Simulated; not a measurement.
System: CHN, net charge 0, triplet state. 
Geometry from a B3LYP-D3(BJ)/def2-TZVP optimisation:
```xyz
3

C     -0.5008    -0.2815     0.1823
N      0.6354     0.2128    -0.1343
H     -1.4433     0.1990    -0.1535
```
Charge 0, spin multiplicity 3.

Basis-set convergence of Hartree-Fock and CCSD(T) correlation energies (hartree) with the program. Conventions: valence correlation only, UHF/UKS for unpaired electrons, spin-orbit terms neglected. No relativistic terms.

| basis | functions | E(HF) | E(corr, CCSD(T)) |
|---|---|---|---|
| def2-SVPD | 48 | -92.67280 | -0.27699 |
| def2-TZVPPD | 91 | -92.78067 | -0.32273 |
| def2-QZVPPD | 159 | -92.78442 | -0.33990 |

Task: Extrapolate the correlation energy of the two largest sets (X = 3 and 4) as X^-3.

Result: E(corr) = (64·(-0.33990) - 27·(-0.32273))/37 = -0.3524 Eh, an estimate of the basis-set limit. The largest set recovers 96.4 % of it.
